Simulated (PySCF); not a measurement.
Work out the structure from these simulated measurements.

Formula: C5H7Cl.

| Quantity | Value |
| --- | --- |
| 1H NMR | chemical shifts (computed TMS as zero) by class: 6.40 (1 H), 6.37 (1 H), 3.06 (1 H), 2.73 (1 H), 1.67 (3 H) ppm [GIAO PBE0/pcSseg-1] |
| NMR, other nuclei | isotropic shieldings of nuclei other than C and H, by class: 712 (1 Cl) ppm [GIAO PBE0/pcSseg-1] |
| Rotational structure | rotational constants A, B, C: 4.485, 2.472, 2.107 GHz [PBE0-D3(BJ)/def2-SVP] |
| Dipole | 2.32 D [B3LYP/def2-SVPD] |
| 13C NMR | chemical shifts (computed TMS as zero) by class: 154.1 (1 C), 144.5 (1 C), 72.9 (1 C), 52.0 (1 C), 31.0 (1 C) ppm [GIAO PBE0/pcSseg-1] |
| Valence photoelectron | vertical ionisation energy: 9.60 eV [ΔSCF B3LYP/def2-SVPD] |
| UV, first state | lowest singlet excitation: 6.17 eV (201 nm, f = 0.043) [TDDFT B3LYP/def2-SVPD] |

Gas-phase values; electronic properties from PySCF, density fitting. Levels stand in brackets. Geometry: PBE0-D3(BJ)/def2-SVP; no solvent, vibrations or thermal averaging. NMR classes are plain means over equivalent atoms (diastereotopic ones count apart unless rotation or inversion swaps them), as if these changed places fast.

Q: What is the compound? Reason from the data.

A: Numbering: `[CH3:1][C@:2]1([Cl:3])[CH:4]=[CH:5][CH2:6]1`. Its formula, C5H7Cl, gives 2 degrees of unsaturation: 1 ring and 1 π bond in the structure found. 5 carbons fall into 5 classes; from least to most shielded: alkene CH carbon [C4] (154.1 ppm), alkene CH carbon [C5] (144.5 ppm), sp3 C–Cl carbon [C2] (72.9 ppm), allylic carbon [C6] (52.0 ppm), methyl carbon [C1] (31.0 ppm). Hydrogen classes from least to most shielded: 1 H on an alkene CH carbon, C4 (6.40 ppm), 1 H on an alkene CH carbon, C5 (6.37 ppm), 1 H on an allylic carbon, C6 (3.06 ppm), 1 H on an allylic carbon, C6 (2.73 ppm), 3 H on a methyl carbon, C1 (1.67 ppm, a mean of values up to 0.6 ppm apart in this geometry). The other shieldings belong to: 712 ppm, alkyl chlorine [Cl3]. The first electron is taken from the HOMO, whose largest Löwdin shares are 0.30 on an alkene CH carbon, 0.28 on an alkene CH carbon, 0.20 on the alkyl chlorine and 0.08 on the allylic carbon. By its constants the optimised geometry is an asymmetric top. Structure: `C[C@]1(Cl)C=CC1`. Computed isomers that give other values at the same levels: `C[C@@]12C[C@@H]1[C@@H]2Cl` (rotational constant A: 5.740 GHz; this holds for the one conformer computed); `C=C(Cl)/C=C\C` (lowest singlet excitation: 5.21 eV (238 nm, f = 0.489)); `C[C@H]1CC=C1Cl` (rotational constant A: 4.738 GHz; this holds for the one conformer computed). The assignments are read from this structure; whether some other isomer fits the data as well wasn't checked. The mirror image fits equally.

Wall-clock times with 13 atoms in the input: PBE0/pcSseg-1 NMR shielding, 13 s; PBE0-D3(BJ)/def2-SVP geometry optimisation (3 runs), 19 to 48 s each; TDDFT B3LYP/def2-SVPD (2 runs), 36 s to 2.4 min each. They ran on one thread (processor not recorded). Each time covers all that its run computed.
